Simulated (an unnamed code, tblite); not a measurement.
# Cohesive energy of rock-salt AgCl: levels of theory against measurement

Reference value: 2.78 ± 0.03 eV/atom (worked out here from tabulated enthalpies at 298 K, copied from a table, unchecked, brought to a static lattice with a Debye model, atoms in their spin–orbit ground levels; inputs from the CRC Handbook).

```
level (code)                   value (eV/atom)  cell (Å³/atom)  error (eV/atom)
-----------------------------  ---------------  --------------  ---------------
GFN1-xTB (tblite)                         3.20           21.72            +0.42
PBE (unnamed code)                              2.43           22.09            -0.35
r²SCAN-D4 (unnamed code)                        2.85           20.96            +0.07
B3LYP (VWN-RPA form) (unnamed code)             2.22           23.35            -0.56
Hartree–Fock (unnamed code)                     1.84           26.61            -0.94
```

Leaving aside GFN1-xTB (doubt noted below): Once the reference is moved by up to 0.20 eV/atom (a margin picked here for doubts on the reference and the settings) and values within 0.03 eV/atom count as equal, the nearest can be r²SCAN-D4 (+0.07 eV/atom) or PBE (-0.35 eV/atom). Among them Hartree–Fock (-0.94 eV/atom) misses by most.

Free atoms are spin-polarised, in the lowest state found; at levels without +SOC their spin–orbit coupling is left out.  GFN1-xTB: the free atoms are run in the same model without spin, with Fermi filling at 1000 K (free energies). GFN1-xTB: the method was fitted mainly to molecules. GFN1-xTB: the run uses a supercell at the zone centre in place of a k mesh. Hartree–Fock: the cell, in the same rock-salt structure, is over a tenth larger than the published one, as this level leaves out electron correlation and with it dispersion. Each level is taken at its own relaxed cell. Cutoffs and k meshes differ between the levels. The unnamed code's density-functional and Hartree–Fock values are scalar-relativistic unless marked +SOC, with PAW data made under PBE.

Differences are worked out from the printed values.

The unnamed code is a first-principles code.
